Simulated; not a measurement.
**C2H3N: interaction energy of a dimer with the counterpoise correction in Python**

A script is to give the interaction energy of a dimer with the counterpoise correction; the system is C2H3N. SMILES: C#CN.

Program: an electronic-structure code, driven from Python. Level of theory: PBE/cc-pVDZ. These are calculated values, not measurements.

### 1 The structure

Bond lengths: C1–C2 1.160 Å, C2–N3 1.429 Å, C1–H4 1.040 Å, N3–H5 1.044 Å, N3–H6 1.033 Å. Angles: C1–C2–N3 177.7°, C2–C1–H4 175.0°, C2–N3–H5 114.7°, C2–N3–H6 116.2°, H5–N3–H6 106.7°.

No structure file is read: the coordinates are typed or built in the script.

### 2 Script

c2h3n.py reads:

```python
import dft as az

FIRST = [
    ("C", (-1.1898, -0.5136, -0.7013)),
    ("C", (-0.2493, -0.1994, -0.1)),
    ("N", (0.93, 0.1349, 0.6347)),
    ("H", (-2.0455, -0.7068, -1.2598)),
    ("H", (1.7368, 0.4428, 0.0473)),
    ("H", (0.8178, 0.8423, 1.3791)),
]
SECOND = [
    ("C", (-2.6839, 0.3744, -6.2249)),
    ("C", (-3.0087, 0.5268, -5.1221)),
    ("N", (-3.4114, 0.7706, -3.7728)),
    ("H", (-2.4232, 0.1519, -7.2067)),
    ("H", (-4.4447, 0.8167, -3.6279)),
    ("H", (-3.0408, 0.1191, -3.0619)),
]

def energy(atoms, ghosts=()):
    molecule = az.Crystal.molecule()
    for symbol, xyz in atoms:
        molecule = molecule.atom(symbol, xyz)
    calc = (
        molecule.calculation()
        .basis(gaussian="cc-pVDZ")
        .functional("pbe")
    )
    deck = calc.input()
    if ghosts:
        deck = deck.set(az.key.basis.gaussian.ghost_atoms, [{"symbol": s, "position_ang": list(xyz)} for s, xyz in ghosts])
    return az.Session.from_dict(deck).plan().execute().report["free_energy_ev"]


def main() -> None:
    both = energy(FIRST + SECOND)
    alone = energy(FIRST) + energy(SECOND)
    ghosted = energy(FIRST, SECOND) + energy(SECOND, FIRST)
    print(f"dimer {both:.6f} eV")
    print(f"interaction, uncorrected   {23.060548 * (both - alone):8.3f} kcal/mol")
    print(f"interaction, counterpoise  {23.060548 * (both - ghosted):8.3f} kcal/mol")
    print(f"basis-set superposition    {23.060548 * (alone - ghosted):8.3f} kcal/mol")


if __name__ == "__main__":
    main()
```

### 3 What the engine is handed

The engine receives this input (first run):

```yaml
crystal:
  periodic: [false, false, false]
  atoms:
    - { symbol: C, position_ang: [-1.1898, -0.5136, -0.7013] }
    - { symbol: C, position_ang: [-0.2493, -0.1994, -0.1] }
    - { symbol: "N", position_ang: [0.93, 0.1349, 0.6347] }
    - { symbol: H, position_ang: [-2.0455, -0.7068, -1.2598] }
    - { symbol: H, position_ang: [1.7368, 0.4428, 0.0473] }
    - { symbol: H, position_ang: [0.8178, 0.8423, 1.3791] }
    - { symbol: C, position_ang: [-2.6839, 0.3744, -6.2249] }
    - { symbol: C, position_ang: [-3.0087, 0.5268, -5.1221] }
    - { symbol: "N", position_ang: [-3.4114, 0.7706, -3.7728] }
    - { symbol: H, position_ang: [-2.4232, 0.1519, -7.2067] }
    - { symbol: H, position_ang: [-4.4447, 0.8167, -3.6279] }
    - { symbol: H, position_ang: [-3.0408, 0.1191, -3.0619] }
basis:
  gaussian:
    orbitals: cc-pVDZ
hamiltonian:
  xc: pbe
```

### 4 Running it

Started as:

```console
$ python c2h3n.py
```

Standard output:

```text
dimer -7211.419669 eV
interaction, uncorrected      0.338 kcal/mol
interaction, counterpoise     0.546 kcal/mol
basis-set superposition       0.208 kcal/mol
```

Run time: 7.5 s. Hardware: 1 thread of Arm Neoverse V1, shared host; peak memory 0.2 GiB.

### 5 Inputs of later runs

The engine's inputs for some of the other runs:

Run 3, against run 1:

```diff
@@ -4,6 +3,0 @@
-    - { symbol: C, position_ang: [-1.1898, -0.5136, -0.7013] }
-    - { symbol: C, position_ang: [-0.2493, -0.1994, -0.1] }
-    - { symbol: "N", position_ang: [0.93, 0.1349, 0.6347] }
-    - { symbol: H, position_ang: [-2.0455, -0.7068, -1.2598] }
-    - { symbol: H, position_ang: [1.7368, 0.4428, 0.0473] }
-    - { symbol: H, position_ang: [0.8178, 0.8423, 1.3791] }
```

Run 4, against run 1:

```diff
@@ -10,6 +9,0 @@
-    - { symbol: C, position_ang: [-2.6839, 0.3744, -6.2249] }
-    - { symbol: C, position_ang: [-3.0087, 0.5268, -5.1221] }
-    - { symbol: "N", position_ang: [-3.4114, 0.7706, -3.7728] }
-    - { symbol: H, position_ang: [-2.4232, 0.1519, -7.2067] }
-    - { symbol: H, position_ang: [-4.4447, 0.8167, -3.6279] }
-    - { symbol: H, position_ang: [-3.0408, 0.1191, -3.0619] }
@@ -18,0 +13,7 @@
+    ghost_atoms:
+      - { symbol: C, position_ang: [-2.6839, 0.3744, -6.2249] }
+      - { symbol: C, position_ang: [-3.0087, 0.5268, -5.1221] }
+      - { symbol: "N", position_ang: [-3.4114, 0.7706, -3.7728] }
+      - { symbol: H, position_ang: [-2.4232, 0.1519, -7.2067] }
+      - { symbol: H, position_ang: [-4.4447, 0.8167, -3.6279] }
+      - { symbol: H, position_ang: [-3.0408, 0.1191, -3.0619] }
```

Run 5, against run 1:

```diff
@@ -4,6 +3,0 @@
-    - { symbol: C, position_ang: [-1.1898, -0.5136, -0.7013] }
-    - { symbol: C, position_ang: [-0.2493, -0.1994, -0.1] }
-    - { symbol: "N", position_ang: [0.93, 0.1349, 0.6347] }
-    - { symbol: H, position_ang: [-2.0455, -0.7068, -1.2598] }
-    - { symbol: H, position_ang: [1.7368, 0.4428, 0.0473] }
-    - { symbol: H, position_ang: [0.8178, 0.8423, 1.3791] }
@@ -18,0 +13,7 @@
+    ghost_atoms:
+      - { symbol: C, position_ang: [-1.1898, -0.5136, -0.7013] }
+      - { symbol: C, position_ang: [-0.2493, -0.1994, -0.1] }
+      - { symbol: "N", position_ang: [0.93, 0.1349, 0.6347] }
+      - { symbol: H, position_ang: [-2.0455, -0.7068, -1.2598] }
+      - { symbol: H, position_ang: [1.7368, 0.4428, 0.0473] }
+      - { symbol: H, position_ang: [0.8178, 0.8423, 1.3791] }
```

### 6 The runs side by side

One row for each of the 5 runs:

```
run  system  ghost atoms  energy (eV)  SCF cycles  CPU time (s)
  1  C4H6N2      not set   -7211.4197          20           2.3
  2   C2H3N      not set   -3605.7171          13          0.61
  3   C2H3N      not set   -3605.7173          13          0.61
  4   C2H3N  a list of 6   -3605.7233          13           1.7
  5   C2H3N  a list of 6   -3605.7201          13           1.7
```

Totals carry meaning only in balanced differences at one level of theory.

### 7 What came out

```
                        quantity           value
 interaction energy, uncorrected  0.338 kcal/mol
interaction energy, counterpoise  0.546 kcal/mol
                   runs compared               5
```

The pair is unbound at this geometry and level. Uncorrected it is 0.338 kcal/mol, with the counterpoise correction 0.546 kcal/mol; the difference, 0.21 kcal/mol, is the superposition error. The pose is repulsive. The dimer is a generated trial pose of unrelaxed monomers, not a minimum, so the figure is no binding energy, and the basis set is small. This level lacks the dispersion part of the attraction (electrostatics and induction are there), which can decide the sign where the interaction is weak.
